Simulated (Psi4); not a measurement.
Two rigid molecules brought together: CH4 ··· C2H4 (SMILES C and C=C). Monomers: optimised at B3LYP-D3(BJ) (def2-TZVP), held rigid. Orientation: lowest of the rigid-body minima from ten starts at GFN2-xTB. Only R, the distance of the centres of mass, is varied, so the lowest point isn't the relaxed dimer.

Levels: PBE/def2-TZVP, counterpoise-corrected (Psi4); PBE-D3(BJ)/def2-TZVP, counterpoise-corrected (Psi4); PBE0-D3(BJ)/def2-TZVP, counterpoise-corrected (Psi4); SAPT0/jun-cc-pVDZ, frozen core (Psi4).

Interaction energies in kcal/mol; the last columns give the difference from SAPT0:

```csv
R / Å,PBE/def2-TZVP,PBE-D3(BJ)/def2-TZVP,PBE0-D3(BJ)/def2-TZVP,SAPT0/jun-cc-pVDZ,PBE/def2-TZVP − SAPT0/jun-cc-pVDZ,PBE-D3(BJ)/def2-TZVP − SAPT0/jun-cc-pVDZ,PBE0-D3(BJ)/def2-TZVP − SAPT0/jun-cc-pVDZ
3.28,3.89,2.76,2.96,4.47,-0.58,-1.71,-1.51
3.46,1.85,0.87,1.02,2.26,-0.41,-1.39,-1.24
3.72,0.42,-0.36,-0.26,0.63,-0.21,-0.99,-0.88
3.88,0.03,-0.65,-0.56,0.15,-0.12,-0.80,-0.71
4.09,-0.21,-0.76,-0.69,-0.15,-0.06,-0.61,-0.54
4.25,-0.28,-0.74,-0.68,-0.24,-0.04,-0.50,-0.44
4.54,-0.28,-0.62,-0.57,-0.27,-0.01,-0.35,-0.31
4.89,-0.22,-0.44,-0.41,-0.22,0.00,-0.22,-0.19
5.38,-0.12,-0.25,-0.24,-0.14,0.02,-0.11,-0.10
6.07,-0.05,-0.11,-0.11,-0.07,0.02,-0.04,-0.04
7.11,-0.01,-0.03,-0.04,-0.03,0.02,-0.01,-0.01
8.40,0.00,-0.01,-0.01,-0.01,0.01,0.00,0.00
```

PBE/def2-TZVP is furthest from SAPT0/jun-cc-pVDZ at 3.28 (-0.58 kcal/mol, below); its mean absolute difference over the points is 0.12 kcal/mol.

PBE-D3(BJ)/def2-TZVP is furthest from SAPT0/jun-cc-pVDZ at 3.28 (-1.71 kcal/mol, below); its mean absolute difference over the points is 0.56 kcal/mol.

PBE0-D3(BJ)/def2-TZVP is furthest from SAPT0/jun-cc-pVDZ at 3.28 (-1.51 kcal/mol, below); its mean absolute difference over the points is 0.50 kcal/mol.
